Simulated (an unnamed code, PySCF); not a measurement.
Gas-phase enthalpy of formation at 298 K, by the atomisation route, of CCCF (SMILES; C3H7F). Geometries: B3LYP-D3(BJ)/def2-TZVP minima from the unnamed code, one conformer each, not searched for the lowest. Cores are frozen in the correlated levels unless marked. Open shells are spin-unrestricted. No spin-orbit coupling. Non-relativistic. CBS marks a two-point X^-3 extrapolation of the correlation energy; Hartree-Fock from the larger set. The bracket is a focal-point correction in the basis named. Thermal terms are rigid-rotor harmonic-oscillator values from B3LYP-D3(BJ) frequencies (PySCF) at 298.15 K and 1 atm. 1 Eh = 627.5095 kcal/mol.

```csv
species,count,"E, RI-MP2/CBS(aug-cc-pVTZ,aug-cc-pVQZ)+[CCSD(T)-MP2]/aug-cc-pVTZ (unnamed code) (Eh)","E, PBE/def2-TZVPD (unnamed code) (Eh)",measured ΔHf at 0 K (kcal/mol),H(298) - H(0) of the element (kcal/mol)
CCCF,1,-218.15959,-218.19593,-,-
C atom,3,-37.79159,-37.79605,169.98,0.25
F atom,1,-99.66721,-99.67049,18.47,1.05
H atom,7,-0.49995,-0.49962,51.63,1.01
```

Molecule: zero-point energy 60.48, H(298) - H(0) 3.75 kcal/mol. The route leaves out scalar relativity and anharmonic zero-point terms, the atoms' spin-orbit terms, and in the frozen-core level the core correlation. Atomic data: G2/97 table in ASE.

### Question
Work out De, D0 and ΔHf at 0 and 298 K at both levels, and their errors against the measured value.

### Answer

The atoms' values sum to 889.82 (0 K) and 8.87 (thermal), in kcal/mol.
- RI-MP2/CBS(aug-cc-pVTZ,aug-cc-pVQZ)+[CCSD(T)-MP2]/aug-cc-pVTZ: De = 1015.29; D0 = 1015.29 - 60.48 = 954.81; ΔHf(0 K) = 889.82 - 954.81 = -64.99; ΔHf(298 K) = -64.99 + 3.75 - 8.87 = -70.11; error -1.8.
- PBE/def2-TZVPD: De = 1029.08; D0 = 1029.08 - 60.48 = 968.60; ΔHf(0 K) = 889.82 - 968.60 = -78.78; ΔHf(298 K) = -78.78 + 3.75 - 8.87 = -83.90; error -15.6.
Measured: -68.3 kcal/mol (CRC Handbook, as tabulated in the package chemicals). This is an older compilation, not checked against later work.
